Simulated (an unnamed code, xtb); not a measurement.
# Isomers of C3H5ClO in order of energy

7 gas-phase structures of C3H5ClO, from a drawn sample of its isomers (lower ones may exist). Each was relaxed with GFN2-xTB; where two conformers were screened, the lower at r2SCAN-D4/def2-SVP//GFN2-xTB is listed:

A. `ClC1COC1`, a singlet
B. `C=C(Cl)CO`, a singlet
C. `CO/C=C\Cl`, a singlet
D. `C=C(Cl)OC`, a singlet
E. `CCC(=O)Cl`, a singlet
F. `ClC[C@@H]1CO1`, a singlet
G. `CO/C=C/Cl`, a singlet

Problem. Make a reasoned guess at their ranking by r2SCAN-D4/def2-SVP//GFN2-xTB single-point energy.

Solution. Calculated order at r2SCAN-D4/def2-SVP//GFN2-xTB: E (0.0), B (30.8), D (34.6), G (37.4), C (38.6), F (40.5), A (40.9) kcal/mol. Less than 1 kcal/mol parts F and A, so the order within that pair means little.

Energies above the lowest of each column, in kcal/mol; the last columns are at r2SCAN-D4/def2-SVP geometries and were run for some of them only (a dash: not run or not comparable):

| structure | GFN2-xTB | HF/STO-3G | r2SCAN-D4/def2-SVP//GFN2-xTB | r2SCAN-D4/def2-SVP | CCSD(T)/def2-SVP + ΔMP2/def2-TZVPP |
| --- | --- | --- | --- | --- | --- |
| E | 0.0 | 0.0 | 0.0 | 0.0 | 0.0 |
| B | 23.3 | 36.0 | 30.8 | 30.9 | 23.8 |
| D | 19.5 | 30.3 | 34.6 | 34.7 | 30.8 |
| G | 20.8 | 30.7 | 37.4 | – | – |
| C | 24.1 | 31.5 | 38.6 | – | – |
| F | 20.2 | 22.1 | 40.5 | – | – |
| A | 20.0 | 8.2 | 40.9 | – | – |

Every level run on E puts it lowest or level with the lowest. Flexible structures stand in one conformer each, not always the lowest. Frequencies (r2SCAN-D4/def2-SVP) were run for B, D, E alone. The ΔMP2 step shifts differences by up to 4.9 kcal/mol, which makes them less sure. ΔMP2 is the change of the MP2 energy from the smaller to the larger basis.

Over these structures GFN2-xTB departs from r2SCAN-D4/def2-SVP//GFN2-xTB by 5.6 kcal/mol on average once a common shift is removed. The r2SCAN-D4/def2-SVP//GFN2-xTB energy: about 1.4 s on a shared host (unnamed code, xtb 6.7.1).

Hardware for the timed runs behind this: 2 threads of Intel Xeon at 2.7 GHz. The machines were shared, and the unnamed code was a development build.
